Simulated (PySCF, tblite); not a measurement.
bromide and 2 × hydrogen chloride

A gas-phase complex of bromide and 2 × hydrogen chloride; charge -1, singlet. The structure comes from a short search (6 tight-binding starts) and was relaxed by PBE0-D3(BJ)/def2-SVPD; another way of binding may lie lower. Frequencies by PBE0-D3(BJ)/def2-SVPD show no clear imaginary mode.

Parts: 1 = bromide ([Br-]), atoms 1, charge -1; 2 = hydrogen chloride (Cl), atoms 2–3; 3 = hydrogen chloride (Cl), atoms 4–5.

```xyz
5

Br    0.211   -0.220    0.075
Cl    1.651    2.844   -0.184
H     1.059    1.602   -0.056
Cl   -0.963   -0.312    3.264
H    -0.478   -0.254    1.972
```
Atoms count from 1 in this order.

```tsv
contact	kind (by geometry)	distance (Å)	angle (°)
H3···Br1	hydrogen bond	2.014	178
H5···Br1	hydrogen bond	2.019	178
```

Deforming the relaxed parts to their shape here costs 6.5 kcal/mol, which the interaction energies leave out.

Interaction energies are complex less parts, with the parts frozen as they stand in it; counterpoise-corrected, in kcal/mol (PySCF).

(1) How strongly do the parts interact, level by level?

(2) What holds them together? Decompose the wB97M-D3(BJ)/def2-TZVPD energy: frozen parts, their antisymmetrised product, then relaxation.

(3) Are the pair energies additive?

The parts were also relaxed and run alone, at the levels used for the complex: shieldings by PBE0/aug-pcSseg-2.

(4) What does binding change?

(5) What are the binding energy from relaxed parts (wB97M-D3(BJ)/def2-TZVPD), and ΔH and ΔG of association at 298.15 K and 1 atm?

Answers

(1) 
```json
{"level": "wB97M-D3(BJ)/def2-TZVPD", "interaction": "-37.39", "superposition error removed": "-0.28"}
{"level": "PBE0-D3(BJ)/def2-TZVPD", "interaction": "-43.33", "superposition error removed": "-0.35"}
{"level": "RI-MP2/aug-cc-pVTZ", "interaction": "-39.92", "superposition error removed": "-4.59"}
```

(2) electrostatic -52.0, Pauli repulsion +60.1, orbital relaxation -43.9, dispersion correction -1.9 kcal/mol, which sum to the value before the counterpoise correction; the Pauli term holds the exchange-correlation of the frozen density too. Of the attraction, 53 % is electrostatic, 45 % is orbital relaxation, 2 % is dispersion correction.

(3) The pairs sum to -41.54 kcal/mol (1–2 -21.2, 1–3 -21.2, 2–3 0.8); the rest of +4.15 is a many-body weakening.

(4) 
```json
{"property": "Cl2–H3 bond (Å)", "alone": "1.288", "in the complex": "1.381", "change": "+0.093"}
{"property": "shielding of H3 (ppm)", "alone": "30.59", "in the complex": "18.08", "change": "-12.51"}
{"property": "shielding of Br1 (ppm)", "alone": "3127.3", "in the complex": "2528.9", "change": "-598.4"}
{"property": "shielding of H5 (ppm)", "alone": "30.59", "in the complex": "18.14", "change": "-12.45"}
{"property": "shielding of Cl2 (ppm)", "alone": "941.7", "in the complex": "876.1", "change": "-65.6"}
```

Density functionals tend to overstate the lengthening and the red shift of so strongly bound an X–H bond.

(5) -30.94 kcal/mol, -29.83 with zero-point energy; ΔH -31.4 and ΔG -16.9 kcal/mol, from harmonic vibrations by PBE0-D3(BJ)/def2-SVPD with low modes damped.

Shieldings and excitations lack spin-orbit coupling, which matters at and next to atoms heavier than Zn.

Time and hardware: on one thread of Arm Neoverse V1, PBE0/aug-pcSseg-2 NMR shielding in PySCF, 27 s. The hosts were shared, so the times are rough.
